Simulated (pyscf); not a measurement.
A first-order saddle from PySCF, ωB97X-D3(BJ)/def2-SVP:

```xyz
10

C      0.4371     0.5127    -0.0774
C     -0.9553     1.1494    -0.2587
Zn     1.1468     3.7482     0.0340
H     -0.0110    -0.8108    -0.1431
H      1.0569     0.2503    -0.9497
H      0.8094     0.2397     0.9231
H     -1.1970     1.7774     0.6132
H     -0.9555     1.8069    -1.1425
H      1.0490     1.6621     0.0109
H     -1.7577     0.4073    -0.3813
```
Charge 0, spin multiplicity 2.

Surface: doublet, charge 0. Lowest wavenumbers (cm⁻¹): 2034i, 59, 84, 181, 181.

Which two sides does it connect, and which bonds change?

H₃C–CH₃ + Zn [singlet] + H• ⇌ H₃C–CH₃ + ZnH•, a homolytic substitution at carbon read from left to right, in which H• attacks one carbon from behind and the opposite H leaves to Zn: C–H broken and C–H, H–Zn formed. At ωB97M-D3(BJ)/def2-TZVP it lies +36.4 kcal/mol from the left side and +60.0 kcal/mol from the right (each side as separated species at their lowest minima found). One saddle was located; it need not be the lowest between these sides. Elements up to Kr have no core potential and no relativistic terms here.
